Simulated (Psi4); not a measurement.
# [NO2]− (nitrite): r2SCAN/def2-TZVPD (Coulomb fitting set, sweep point 1)

What is the vertical ionisation energy of [NO2]− (nitrite) at r2SCAN/def2-TZVPD (Coulomb fitting set, sweep point 1)? 

Program for the calculation: Psi4 1.11.

4 further runs of the same task are left out: 4 that didn't finish.

**1. The system as given**

[NO2]−: 3 atoms, total charge -1, spin state singlet. SMILES: `O=N[O-]`. The shape is that of a GFN2-xTB optimisation.

Bond lengths: O1–N2 1.272 Å, N2–O3 1.272 Å. Angles: O1–N2–O3 117.3°.

**2. A single-point energy at r2SCAN/def2-TZVPD (Coulomb fitting set, sweep point 1)**

run.py reads:

```python
import psi4

psi4.set_memory('1600 MB')
psi4.set_num_threads(1)
psi4.set_output_file('output.dat', False)

m = psi4.geometry("""
-1 1
O      0.332300     1.015250     0.295330
N      0.330220    -0.248730     0.154080
O     -0.662520    -0.766520    -0.449410
units angstrom
symmetry c1
""")

psi4.set_options({
    'basis': 'def2-TZVPD',
    'puream': True,
    'scf_type': 'df',
    'dft_radial_points': 99,
    'dft_spherical_points': 590,
    'df_basis_scf': 'def2-universal-jfit',
})

E, wfn = psi4.energy('r2scan', return_wfn=True)
print('E =', round(E, 9))
```

On the command line:

```bash
$ python run.py
```

output.dat:

```text
[...]
  Running in c1 symmetry.
[...]
  Nuclear repulsion =   62.188361105263098
[...]
  Multiplicity = 1
[...]
  Nalpha       = 12
  Nbeta        = 12
[...]
    Number of basis functions: 117
[...]
   @DF-RKS iter   1:  -204.94285785058923   -3.38746e-01   6.18239e-03 ADIIS/DIIS
[...]
   @DF-RKS iter   9:  -205.14817090296040   -1.19974e-07   6.30672e-07 DIIS
[...]
    Orbital Energies [Eh]
    ---------------------
    Doubly Occupied:
       1A    -18.723959     2A    -18.723935     3A    -14.058335
       4A     -0.870184     5A     -0.709552     6A     -0.338427
       7A     -0.205395     8A     -0.189489     9A     -0.178172
      10A     -0.032950    11A     -0.001344    12A      0.040403
[...]
  @DF-RKS Final Energy:  -205.14817090296040
   => Energetics <=
    Nuclear Repulsion Energy =             62.1883611052630982
    One-Electron Energy =                -411.0821730187481648
    Two-Electron Energy =                 167.8259828946944481
    DFT Exchange-Correlation Energy =     -24.0803418841697621
    Empirical Dispersion Energy =           0.0000000000000000
    VV10 Nonlocal Energy =                  0.0000000000000000
    Total Energy =                       -205.1481709029604019
[...]
 Multipole Moments:
 ------------------------------------------------------------------------------------
     Multipole            Electronic (a.u.)      Nuclear  (a.u.)        Total (a.u.)
 ------------------------------------------------------------------------------------
 L = 1.  Multiply by 2.5417464519 to convert [e a0] to [Debye]
 Dipole X            :          0.1288929           -0.0026976            0.1261953
 Dipole Y            :         -0.0882783            0.0018540           -0.0864243
 Dipole Z            :         -0.0000000           -0.0000000           -0.0000000
 Magnitude           :                                                    0.1529523
[...]
```

Standard output:

```text
E = -205.148170903
```

Run time: 15 s. Hardware: 1 thread of Intel Xeon Platinum 8488C (Sapphire Rapids), shared host; peak memory 0.87 GiB.

**3. Doublet neutral NO2, same level**

no2.py reads:

```python
import psi4

psi4.set_memory(1600000000)
psi4.set_num_threads(1)
psi4.set_output_file('run.log', False)

geom = psi4.geometry("""
0 2
O      0.332300     1.015250     0.295330
N      0.330220    -0.248730     0.154080
O     -0.662520    -0.766520    -0.449410
units angstrom
symmetry c1
""")

psi4.set_options({
    'basis': 'def2-TZVPD',
    'reference': 'uks',
    'puream': True,
    'scf_type': 'df',
    'dft_radial_points': 99,
    'dft_spherical_points': 590,
    'df_basis_scf': 'def2-universal-jfit',
    'maxiter': 150,
})

E, wfn = psi4.energy("r2scan", molecule=geom, return_wfn=True)
print(f'r2scan energy: {E:.10f} Eh')
for k, v in sorted(psi4.core.scalar_variables().items()):
    print(f'{k:45s} {v:18.10f}')
```

On the command line:

```bash
$ python no2.py
```

run.log:

```text
[...]
  Running in c1 symmetry.
[...]
  Nuclear repulsion =   62.188361105263098
[...]
  Multiplicity = 2
[...]
  Nalpha       = 12
  Nbeta        = 11
[...]
    Number of basis functions: 117
[...]
   @DF-UKS iter   1:  -204.96787351033785   -3.63762e-01   4.37154e-03 ADIIS/DIIS
[...]
   @DF-UKS iter   9:  -205.05314115830834   -3.08837e-08   5.65768e-07 DIIS
[...]
   @S^2 Observed:                7.561303879E-01
[...]
    Orbital Energies [Eh]
    ---------------------
    Alpha Occupied:
       1A    -19.073880     2A    -19.073872     3A    -14.411778
       4A     -1.205541     5A     -1.048039     6A     -0.670198
       7A     -0.532983     8A     -0.515421     9A     -0.507438
      10A     -0.346810    11A     -0.331621    12A     -0.312292
    Alpha Virtual:
      13A     -0.164288    14A      0.057189    15A      0.068168
      16A      0.078803    17A      0.081684    18A      0.114873
      19A      0.127457    20A      0.130711    21A      0.148309
      22A      0.181454    23A      0.232101    24A      0.263872
      25A      0.289572    26A      0.304914    27A      0.385457
[...]
  @DF-UKS Final Energy:  -205.05314115830834
   => Energetics <=
    Nuclear Repulsion Energy =             62.1883611052630982
    One-Electron Energy =                -403.5542098294710058
    Two-Electron Energy =                 160.0574362733973430
    DFT Exchange-Correlation Energy =     -23.7447287074977638
    Empirical Dispersion Energy =           0.0000000000000000
    VV10 Nonlocal Energy =                  0.0000000000000000
    Total Energy =                       -205.0531411583083354
[...]
 Multipole Moments:
 ------------------------------------------------------------------------------------
     Multipole            Electronic (a.u.)      Nuclear  (a.u.)        Total (a.u.)
 ------------------------------------------------------------------------------------
 L = 1.  Multiply by 2.5417464519 to convert [e a0] to [Debye]
 Dipole X            :          0.1417799           -0.0026976            0.1390824
 Dipole Y            :         -0.0973002            0.0018540           -0.0954462
 Dipole Z            :         -0.0000000           -0.0000000           -0.0000000
 Magnitude           :                                                    0.1686828
[...]
```

On the terminal:

```text
r2scan energy: -205.0531411583 Eh
CURRENT ENERGY                                   -205.0531411583
CURRENT REFERENCE ENERGY                         -205.0531411583
DD SOLVATION ENERGY                                 0.0000000000
DFT FUNCTIONAL TOTAL ENERGY                      -205.0531411583
DFT TOTAL ENERGY                                 -205.0531411583
DFT VV10 ENERGY                                     0.0000000000
DFT XC ENERGY                                     -23.7447287075
GRID ELECTRONS ALPHA                               11.9999999391
GRID ELECTRONS BETA                                10.9999999537
GRID ELECTRONS TOTAL                               22.9999998929
NUCLEAR REPULSION ENERGY                           62.1883611053
ONE-ELECTRON ENERGY                              -403.5542098295
PCM POLARIZATION ENERGY                             0.0000000000
PE ENERGY                                           0.0000000000
SCF ITERATION ENERGY                             -205.0531411583
SCF ITERATIONS                                      9.0000000000
SCF TOTAL ENERGY                                 -205.0531411583
TWO-ELECTRON ENERGY                               160.0574362734
XC GRID RADIAL POINTS                              99.0000000000
XC GRID SPHERICAL POINTS                          590.0000000000
XC GRID TOTAL POINTS                           172414.0000000000
```

Wall time 22 s (1 thread of Intel Xeon Platinum 8488C (Sapphire Rapids), shared host); peak memory 0.87 GiB.

**4. Outcome**

Level: r2SCAN/def2-TZVPD (Coulomb fitting set, sweep point 1).

| quantity | value |
| --- | --- |
| singlet [NO2]−: total energy | -205.14817 Eh |
| singlet [NO2]−: HOMO energy | 1.10 eV |
| singlet [NO2]−: LUMO energy | 4.28 eV |
| singlet [NO2]−: HOMO–LUMO gap (to an unbound level, set by the basis) | 3.18 eV |
| doublet neutral NO2: total energy | -205.05314 Eh |
| doublet neutral NO2: dipole moment | 0.43 D |
| doublet neutral NO2: HOMO energy (highest over α and β) | -8.08 eV |
| doublet neutral NO2: LUMO energy (lowest over α and β) | -6.42 eV |
| doublet neutral NO2: ⟨S²⟩ | 0.756 |
| vertical detachment energy (to the doublet neutral) | 2.586 eV |

**Reading.** The vertical ionisation energy comes to 2.59 eV (60 kcal/mol). −ε(HOMO) before ionisation, -1.10 eV, is 3.69 eV below this ionisation energy. The HOMO (singlet [NO2]−) lies at positive energy, 1.10 eV, as semi-local functionals often give for anions; only total energies tell whether the electron is bound.
